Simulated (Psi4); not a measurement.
# FNO-CCSD(T)/cc-pVDZ (occ tolerance 3e-05, sweep point 4) run of C3H4 (cyclopropene), part 2 of 2

Psi4 1.11. Earlier steps stand in the parts before.

### Step 3. The distorted shape

File input.in:

```
memory 1600 MB

molecule system {
  C     -0.666762    -0.505939    -0.849710
  C      0.300298     0.301031    -1.114300
  C      0.426428    -0.454219     0.173400
  H     -1.609762    -0.948929    -1.120120
  H      0.755988     1.025191    -1.767410
  H      0.170440     0.318020     1.592540
  H      1.135338    -1.279609     0.247350
  symmetry c1
}

set basis cc-pVDZ
set reference rhf
set puream true
set scf_type pk
set num_frozen_docc 3
set occ_tolerance 3e-05

energy('fno-ccsd(t)')
```

Run with:

```sh
$ psi4 input.in input.out -n 1
```

input.out:

```text
Psi4 1.11 release

   => Loading Basis Set <=

    Name: CC-PVDZ
    Role: ORBITAL
    Keyword: BASIS

         ---------------------------------------------------------
                                   SCF
                              RHF Reference
                        1 Threads,   1525 MiB Core
         ---------------------------------------------------------

  ==> Geometry <==

    Molecular point group: c1
    Full point group: C1

    Geometry (in Angstrom), charge = 0, multiplicity = 1:

       Center              X                  Y                   Z               Mass
    ------------   -----------------  -----------------  -----------------  -----------------
         C           -0.696116753458    -0.286066583067    -0.286571712106    12.000000000000
         C            0.270943246542     0.520903416933    -0.551161712106    12.000000000000
         C            0.397073246542    -0.234346583067     0.736538287894    12.000000000000
         H           -1.639116753458    -0.729056583067    -0.556981712106     1.007825032230
         H            0.726633246542     1.245063416933    -1.204271712106     1.007825032230
         H            0.141085246542     0.537892416933     2.155678287894     1.007825032230
         H            1.105983246542    -1.059736583067     0.810488287894     1.007825032230

  Running in c1 symmetry.

  Rotational constants: A =      0.95810  B =      0.67904  C =      0.45441 [cm^-1]
  Rotational constants: A =  28722.99110  B =  20357.10487  C =  13622.74029 [MHz]
  Nuclear repulsion =   62.560162934988284

  Charge       = 0
  Multiplicity = 1
  Electrons    = 22
  Nalpha       = 11
  Nbeta        = 11

  ==> Algorithm <==

  SCF Algorithm Type is PK.
  DIIS enabled.
  MOM disabled.
  Fractional occupation disabled.
  Guess Type is SAD.
  Energy threshold   = 1.00e-08
  Density threshold  = 1.00e-08
  Integral threshold = 1.00e-12

  ==> Primary Basis <==

  Basis Set: CC-PVDZ
    Blend: CC-PVDZ
    Number of shells: 30
    Number of basis functions: 62
    Number of Cartesian functions: 65
    Spherical Harmonics?: true
    Max angular momentum: 2

  ==> Integral Setup <==

  Using in-core PK algorithm.
   Calculation information:
      Number of atoms:                   7
      Number of AO shells:              30
      Number of primitives:             86
      Number of atomic orbitals:        65
      Number of basis functions:        62

      Integral cutoff                 1.00e-12
      Number of threads:                 1

  Performing in-core PK
  Using 3816162 doubles for integral storage.
  We computed 108345 shell quartets total.
  Whereas there are 108345 unique shell quartets.

  ==> DiskJK: Disk-Based J/K Matrices <==

    J tasked:                  Yes
    K tasked:                  Yes
    wK tasked:                  No
    Memory [MiB]:             1144
    Schwarz Cutoff:          1E-12

  Minimum eigenvalue in the overlap matrix is 1.7731570143E-03.
  Reciprocal condition number of the overlap matrix is 3.5489228244E-04.
    Using symmetric orthogonalization.

  ==> Pre-Iterations <==

  SCF Guess: Superposition of Atomic Densities via on-the-fly atomic UHF (no occupation information).

   -------------------------
    Irrep   Nso     Nmo
   -------------------------
     A         62      62
   -------------------------
    Total      62      62
   -------------------------

  ==> Iterations <==

                        Total Energy        Delta E     RMS |[F,P]|

   @RHF iter SAD:  -115.10647543570421   -1.15106e+02   0.00000e+00
   @RHF iter   1:  -115.69672306688508   -5.90248e-01   4.47597e-03 DIIS/ADIIS
   @RHF iter   2:  -115.74303974852586   -4.63167e-02   2.17930e-03 DIIS/ADIIS
   @RHF iter   3:  -115.75312840993459   -1.00887e-02   3.92396e-04 DIIS/ADIIS
   @RHF iter   4:  -115.75381201097063   -6.83601e-04   1.09339e-04 DIIS/ADIIS
   @RHF iter   5:  -115.75385076040442   -3.87494e-05   3.32866e-05 DIIS
   @RHF iter   6:  -115.75385651903120   -5.75863e-06   6.73580e-06 DIIS
   @RHF iter   7:  -115.75385679296659   -2.73935e-07   1.34840e-06 DIIS
   @RHF iter   8:  -115.75385680613115   -1.31646e-08   3.69719e-07 DIIS
   @RHF iter   9:  -115.75385680743543   -1.30427e-09   1.12898e-07 DIIS
   @RHF iter  10:  -115.75385680754944   -1.14014e-10   2.82915e-08 DIIS
   @RHF iter  11:  -115.75385680755647   -7.03437e-12   5.80077e-09 DIIS
  Energy and wave function converged.

  ==> Post-Iterations <==

    Orbital Energies [Eh]
    ---------------------

    Doubly Occupied:

       1A    -11.296307     2A    -11.266388     3A    -11.264227
       4A     -1.177303     5A     -0.805173     6A     -0.779225
       7A     -0.686011     8A     -0.548362     9A     -0.477263
      10A     -0.435814    11A     -0.338571

    Virtual:

      12A      0.157412    13A      0.159328    14A      0.209120
      15A      0.211939    16A      0.244457    17A      0.324218
      18A      0.368101    19A      0.431556    20A      0.533336
      21A      0.630523    22A      0.656877    23A      0.682977
      24A      0.684002    25A      0.737522    26A      0.786595
      27A      0.833019    28A      0.844543    29A      0.878366
      30A      0.909304    31A      0.931500    32A      1.014189
      33A      1.187167    34A      1.210013    35A      1.231318
      36A      1.244160    37A      1.308283    38A      1.388483
      39A      1.498380    40A      1.530638    41A      1.549514
      42A      1.560508    43A      1.693665    44A      1.749328
      45A      1.843855    46A      1.853056    47A      1.898596
      48A      1.946893    49A      1.967952    50A      2.104017
      51A      2.105349    52A      2.170154    53A      2.225945
      54A      2.257940    55A      2.376159    56A      2.450464
      57A      2.517462    58A      2.528304    59A      2.718261
      60A      2.850738    61A      3.039420    62A      3.443227

    Final Occupation by Irrep:
              A
    DOCC [    11 ]
    NA   [    11 ]
    NB   [    11 ]

  @RHF Final Energy:  -115.75385680755647

   => Energetics <=

    Nuclear Repulsion Energy =             62.5601629349882842
    One-Electron Energy =                -278.4787546371226199
    Two-Electron Energy =                 100.1647348945778617
    Total Energy =                       -115.7538568075564740

Computation Completed

Properties will be evaluated at   0.000000,   0.000000,   0.000000 [a0]

Properties computed using the SCF density matrix

 Multipole Moments:

 ------------------------------------------------------------------------------------
     Multipole            Electronic (a.u.)      Nuclear  (a.u.)        Total (a.u.)
 ------------------------------------------------------------------------------------

 L = 1.  Multiply by 2.5417464519 to convert [e a0] to [Debye]
 Dipole X            :         -0.4119418            0.3136632           -0.0982786
 Dipole Y            :         -0.1000504           -0.0054723           -0.1055227
 Dipole Z            :         -1.8105098            1.1295693           -0.6809404
 Magnitude           :                                                    0.6960414

 ------------------------------------------------------------------------------------

	total time  =          2 seconds =       0.03 minutes
 MINTS: Wrapper to libmints.

   Calculation information:
      Number of threads:                 1
      Number of atoms:                   7
      Number of AO shells:              30
      Number of SO shells:              30
      Number of primitives:             86
      Number of atomic orbitals:        65
      Number of basis functions:        62

      Number of irreps:                  1
      Integral cutoff                 1.00e-12
      Number of functions per irrep: [  62 ]

 OEINTS: Overlap, kinetic, potential, dipole, and quadrupole integrals
         stored in file 35.

      Computing two-electron integrals...done
      Computed 1892852 non-zero two-electron integrals.
        Stored in file 33.

        *******************************************************
        *                                                     *
        *               Frozen Natural Orbitals               *
        *                                                     *
        *******************************************************

        ==> Transform (OV|OV) integrals <==

	Presorting SO-basis two-electron integrals.
	Sorting File: SO Ints (nn|nn) nbuckets = 1
	Constructing frozen core operators
	Starting first half-transformation.
	Sorting half-transformed integrals.
	First half integral transformation complete.
	Starting second half-transformation.
	Two-electron integral transformation complete.

        ==> Build MP2 amplitudes, OPDM, and NOs <==

        OS MP2 correlation energy:            -0.309129429548
        SS MP2 correlation energy:            -0.096896642299
        MP2 correlation energy:               -0.406026071847
      * MP2 total energy:                   -116.159882879404

        Cutoff for significant NO occupancy: 3.000e-05

        No. virtuals per irrep (original):  [  51 ]
        No. virtuals per irrep (truncated): [  51 ]

        Retaining 51 of 51 virtual orbitals.

	total time  =          0 seconds =       0.00 minutes

        ==> Transform all two-electron integrals <==

	Presorting SO-basis two-electron integrals.
	Sorting File: SO Ints (nn|nn) nbuckets = 1
	Constructing frozen core operators
	Starting first half-transformation.
	Sorting half-transformed integrals.
	First half integral transformation complete.
	Starting second half-transformation.
	Two-electron integral transformation complete.

	total time  =          1 seconds =       0.02 minutes

        **********************************************************
        *                                                        *
        *                   CCSD Integral Sort                   *
        *                                                        *
        **********************************************************

        CC integral sort will use                     80.49 mb

        Number of (ab|cd) temporary files:                2
        Number of (ab|ci) temporary files:                3
        Starting temporary file number:                 270

        Initial sort........done.

        Sort (IJ|KL)........done.
        Sort (IJ|KA) 1/2....done.
        Sort (IJ|KA) 2/2....done.
        Sort (IA|JB)........done.
        Sort (IJ|AB)........done.
        Sort (IA|BC) 1/3....done.
        Sort (IA|BC) 2/3....done.
        Sort (IA|BC) 3/3....done.
        Sort (AB|CD) 1/2....done.
        Sort (AB|CD) 2/2....done.

	total time  =          1 seconds =       0.02 minutes

        *****************************************************
        *                                                   *
        *                       CCSD                        *
        *                                                   *
        *****************************************************

  ==> Input parameters <==

        Freeze core orbitals?                 yes
        Use frozen natural orbitals?          yes
        r_convergence:                  1.000e-07
        e_convergence:                  1.000e-06
        Number of DIIS vectors:                 8
        Number of frozen core orbitals:         3
        Number of active occupied orbitals:     8
        Number of active virtual orbitals:     51
        Number of frozen virtual orbitals:      0

  ==> Memory <==

        available memory =                           1525.88 mb
        minimum memory requirements for CCSD =          3.86 mb
        (T) algorithm:                                  2.76 mb (low-memory)
        memory requirements for CCSD(T) =               2.76 mb

  ==> Define tiling <==

        v(ab,cd) diagrams will be evaluated in   1 blocks.
        v(ab,ci) diagrams will be evaluated in   1 blocks over ov2.
        v(ab,ci) diagrams will be evaluated in   1 blocks over ov.

  Allocate cpu memory (    17.28 mb).....done.
  Initialize cpu memory..................done.

  ==> MP4(SDQ) <==

        1st-order doubles amplitudes...............done.
        MP2 energy.................................done.
        MP3 energy.................................done.
        2nd-order singles and doubles amplitudes...done.
        MP4(SD)....................................done.
        MP4(Q).....................................done.

  Begin singles and doubles coupled cluster iterations

   Iter  DIIS          Energy       d(Energy)          |d(T)|     time
      0   0 1   -0.4340715391   -0.4340715391    0.0224806129        0
      1   1 1   -0.4367067740   -0.0026352349    0.0118240336        1
      2   2 1   -0.4388989194   -0.0021921455    0.0062454871        0
      3   3 1   -0.4388959030    0.0000030165    0.0010544641        0
      4   4 1   -0.4388316602    0.0000642428    0.0004253604        0
      5   5 1   -0.4388300106    0.0000016495    0.0001137516        0
      6   6 1   -0.4388360199   -0.0000060093    0.0000341008        1
      7   7 1   -0.4388363946   -0.0000003747    0.0000103178        0
      8   8 1   -0.4388357749    0.0000006197    0.0000032004        0
      9   8 2   -0.4388358508   -0.0000000759    0.0000012022        0
     10   8 3   -0.4388358564   -0.0000000056    0.0000005457        1
     11   8 4   -0.4388358566   -0.0000000002    0.0000001741        0
     12   8 5   -0.4388358561    0.0000000005    0.0000000675        0

  CCSD iterations converged!

        T1 diagnostic:                         0.012445047949
        D1 diagnostic:                         0.038254823779

        OS MP2 FNO correction:                 0.000000000000
        SS MP2 FNO correction:                -0.000000000000
        MP2 FNO correction:                    0.000000000000

        OS MP2 correlation energy:            -0.309129429548
        SS MP2 correlation energy:            -0.096896642299
        MP2 correlation energy:               -0.406026071847
      * MP2 total energy:                   -116.159882879404

        OS MP2.5 correlation energy:          -0.325386381586
        SS MP2.5 correlation energy:          -0.093538385607
        MP2.5 correlation energy:             -0.418924767193
      * MP2.5 total energy:                 -116.172781574750

        OS MP3 correlation energy:            -0.341643333624
        SS MP3 correlation energy:            -0.090180128916
        MP3 correlation energy:               -0.431823462540
      * MP3 total energy:                   -116.185680270096

        OS MP4(SDQ) correlation energy:       -0.349710425773
        SS MP4(SDQ) correlation energy:       -0.081151663800
        MP4(SDQ) correlation energy:          -0.437271584022
      * MP4(SDQ) total energy:              -116.191128391579

        OS CCSD correlation energy:           -0.353111877787
        SS CCSD correlation energy:           -0.085723978323
        CCSD correlation energy:              -0.438835856110
      * CCSD total energy:                  -116.192692663667

  Total time for CCSD iterations:        1.68 s (user)
                                         0.74 s (system)
                                            3 s (total)

  Time per iteration:                    0.13 s (user)
                                         0.06 s (system)
                                         0.25 s (total)

	total time  =          3 seconds =       0.05 minutes

        ==> Resort (ov|vv) integrals for low-memory (T) computation <==

        *******************************************************
        *                                                     *
        *                      CCSD(T)                        *
        *                                                     *
        *******************************************************

        Using low-memory algorithm.

        num_threads:                      1
        available memory:        1525.88 mb
        memory requirements:        2.76 mb

        Number of abc combinations: 23426

        Computing (T) correction...

        % complete  total time
              10.0         1 s
              20.0         1 s
              30.0         1 s
              40.0         2 s
              50.0         2 s
              60.0         2 s
              70.0         2 s
              80.0         3 s
              90.0         3 s

        (T) energy                            -0.017925391570

        CCSD(T) correlation energy            -0.456761247681
      * CCSD(T) total energy                -116.210618055237

	total time  =          3 seconds =       0.05 minutes

    Psi4 run time: 0:00:11.93
```

Run time: 14 s. Hardware: 1 thread of AMD EPYC 7R43 (Zen 3), shared host; peak memory 0.32 GiB.

### Step 4. Results

The summary covers parts 1 to 2.

At FNO-CCSD(T)/cc-pVDZ (occ tolerance 3e-05, sweep point 4), 3 core orbitals frozen:

| quantity | value |
| --- | --- |
| first shape: total energy | -116.27841 Eh |
| first shape: HOMO energy (Hartree–Fock orbitals) | -9.69 eV |
| first shape: LUMO energy (Hartree–Fock orbitals) | 4.63 eV |
| first shape: HOMO–LUMO gap (Hartree–Fock orbitals) | 14.32 eV |
| first shape: correlation energy (3 core orbitals frozen) | -445.4 mEh |
| first shape: (T) correction | -15.92 mEh |
| first shape: T1 diagnostic | 0.009 |
| distorted shape: total energy | -116.21062 Eh |
| distorted shape: HOMO energy (Hartree–Fock orbitals) | -9.21 eV |
| distorted shape: LUMO energy (Hartree–Fock orbitals) | 4.28 eV |
| distorted shape: HOMO–LUMO gap (Hartree–Fock orbitals) | 13.50 eV |
| distorted shape: correlation energy (3 core orbitals frozen) | -456.8 mEh |
| distorted shape: (T) correction | -17.93 mEh |
| distorted shape: T1 diagnostic | 0.012 |
| energy change with the C3–H6 bond stretched from 1.091 to 1.636 Å | 1.845 eV |

With the C3–H6 bond stretched from 1.091 to 1.636 Å the energy rises by 1.84 eV (43 kcal/mol). The first shape isn't relaxed at this level, so the change isn't measured from a minimum. The triples (first shape) make up 3.6 % of the correlation energy. The triples (distorted shape) make up 3.9 % of the correlation energy.
